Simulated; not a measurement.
C4H4O2 can be A, `C=C1OCC1=O`, or B, `C#CC(=O)OC`.

Isolated molecules relaxed with PBE0-D4/def2-TZVP; ΔE leaves out vibrations. CBS: MP2 limit from def2 TZ/QZ plus the TZ coupled-cluster correction, frozen cores. DFT in def2-TZVPP.

A:

Z-matrix (Å, degrees):
```
C
C 1 1.530
O 1 1.448 2 88.2
H 1 1.092 2 115.7 3 113.8
H 1 1.092 2 115.7 3 -113.7
O 2 1.189 1 136.6 3 -180.0
C 2 1.493 1 85.9 3 0.0
C 7 1.323 2 137.7 1 180.0
H 8 1.081 7 118.5 2 0.0
H 8 1.082 7 122.1 2 -180.0
```

B:

```xyz
10

C     1.856    1.965    1.079
C     1.238    1.029    0.657
C     0.548   -0.141    0.158
O     1.045   -1.232    0.088
O    -0.699    0.156   -0.208
C    -1.452   -0.945   -0.713
H     2.405    2.797    1.454
H    -1.540   -1.726    0.044
H    -0.971   -1.363   -1.598
H    -2.430   -0.541   -0.962
```

(1) Which is lower in electronic energy at CCSD(T)/CBS, and by how much? (Best estimate.)

(2) Give E(B) − E(A) in kJ/mol with CCSD/def2-TZVPP, CCSD(T)/def2-SVP, BLYP-D4, B2PLYP, PBE-D4, r2SCAN-D4, LDA (SPW92). (Estimate.)

(3) Does the order hold for the free energy at 298.15 K (harmonic terms from PBE0-D4)? (Estimate.)

Largest T1 diagnostic: 0.016.

Answers

(1) Computed: A, by 4.7 kJ/mol.

(2) Computed: CCSD/def2-TZVPP 5.6, CCSD(T)/def2-SVP 2.9, BLYP-D4 8.0, B2PLYP 0.7, PBE-D4 30.7, r2SCAN-D4 20.3, LDA (SPW92) 40.0. None reverses the order clearly.

(3) Computed: Too close to call: G(B) − G(A) = -1.4 kJ/mol.

Leaving LDA and LC-ωPBE aside and taking each functional with its dispersion term where it has one, the values, not all of them listed here, spread over 31.9 kJ/mol, from B2PLYP to HSE06-D4. LDA lies +10.9 kJ/mol from PBE without D4. From BLYP to BHLYP (50 % exact exchange), in def2-TZVPP and without D4, E(B) − E(A) moves by +4.0 kJ/mol.

Wall-clock times of runs on species here (10 atoms): BLYP-D4/def2-TZVPP single point (2 runs), 1 to 1.2 s each; LC-wPBE/def2-TZVPP single point (2 runs), 1.2 to 1.6 s each; PBE0-D4/def2-TZVPP single point (2 runs), 1.3 to 1.7 s each; CCSD(T)/def2-SVP single point (2 runs), 2.8 to 3.6 s each; PBE0-D4/def2-TZVP relaxation (2 runs), 13 to 16 s each; PBE0-D4/def2-TZVP vibrational analysis (2 runs), 74 s to 1.9 min each. They ran on 4 threads of Intel Xeon Platinum 8488C. The hosts were shared, and the program was a development build.
